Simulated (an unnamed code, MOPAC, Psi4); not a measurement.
System: water, H₂O (charge 0, singlet). SMILES: O
Geometry: optimised at B3LYP-D3(BJ)/def2-TZVP (unnamed code).

PM7 beside other levels, property by property. Set-up: PM7 with its own dispersion and hydrogen-bond terms; no dispersion term unless named; open shells spin-unrestricted; non-relativistic; spin-orbit terms left out; six Cartesian d functions in 6-31G* and its kin unless marked 5d; frozen cores in correlated levels; each state is the SCF solution reached for its charge and spin. CBS(X,Y): correlation extrapolated as X^-3; Hartree-Fock from the larger set. First-principles rows: single points at B3LYP-D3(BJ) geometries (unnamed code), with unscaled harmonic terms from B3LYP/6-31G* at its own minima, enthalpies of formation by atomisation with measured atoms. Semi-empirical rows: MOPAC heats of formation at their own minima for 298 K, the proton's as measured; differences of heats of formation at the shared geometry for vertical values; dipoles at the shared geometry. Anions need diffuse functions, which STO-3G, LANL2DZ, def2-SVP, cc-pVDZ and Pople sets without + lack.

Measured values: Active Thermochemical Tables 1.112 (ions: stationary electron), as tabulated in the package chemicals; Active Thermochemical Tables 1.112 (ions: stationary electron), as tabulated in the package chemicals; NIST CCCBDB, as tabulated in the package chemicals; they hold spin-orbit and core effects, anharmonicity. Coupled cluster (unnamed code) is a level with limits of its own, used here on species with T1 under 0.025 (0.045 for open shells) and stable references: CCSD(T)/CBS(aug-cc-pVTZ,aug-cc-pVQZ).

```json
[
 {"property": "size of the dipole moment (D)", "PM7 (MOPAC)": "2.14", "PM3 (MOPAC)": "1.76", "PBE/6-31G* (unnamed code)": "2.03", "wB97X-D/6-31G* (Psi4)": "2.13", "to compare with": "1.85 measured"},
 {"property": "proton affinity at O (heteroatom site), enthalpy at 298 K, to [OH3+] (kcal/mol)", "PM7 (MOPAC)": "161.8", "PM3 (MOPAC)": "153.2", "PBE/6-31G* (unnamed code)": "169.4", "wB97X-D/6-31G* (Psi4)": "170.3", "to compare with": "164.8 measured"},
 {"property": "vertical ionisation energy to the doublet (eV)", "PM7 (MOPAC)": "11.92", "PM3 (MOPAC)": "12.07", "PBE/6-31G* (unnamed code)": "12.33", "wB97X-D/6-31G* (Psi4)": "12.39", "to compare with": "12.76 coupled cluster"},
 {"property": "deprotonation enthalpy (H-O bond) at 298 K, to [OH-] + H+ (kcal/mol)", "PM7 (MOPAC)": "389.6", "PM3 (MOPAC)": "401.6", "PBE/6-31G* (unnamed code)": "425.5", "wB97X-D/6-31G* (Psi4)": "425.3", "to compare with": "390.3 measured"},
 {"property": "enthalpy of formation at 298 K (kcal/mol)", "PM7 (MOPAC)": "-57.8", "PM3 (MOPAC)": "-53.4", "PBE/6-31G* (unnamed code)": "-46.9", "wB97X-D/6-31G* (Psi4)": "-44.5", "to compare with": "-57.8 measured"}
]
```

As the rows show:
- size of the dipole moment: PM7 lies 0.29 D above the measured value.
- proton affinity at O (heteroatom site), enthalpy at 298 K, to [OH3+]: PM7 lies 3.0 kcal/mol below the measured value.
- vertical ionisation energy to the doublet: PM7 lies 0.84 eV below coupled cluster.
- deprotonation enthalpy (H-O bond) at 298 K, to [OH-] + H+: PM7 lies 0.7 kcal/mol below the measured value.
- enthalpy of formation at 298 K: PM7 equals the measured value.

The properties are those with a value to compare with, at most eight drawn at random. No case is left out for the size of its miss. Left out are saddle points of the reference geometry, anions that the best level run finds unbound, excited spin states, species near biochemistry, cases with under five habitual levels, runs that failed or whose electronic state is in doubt, and table entries that another table contradicts.
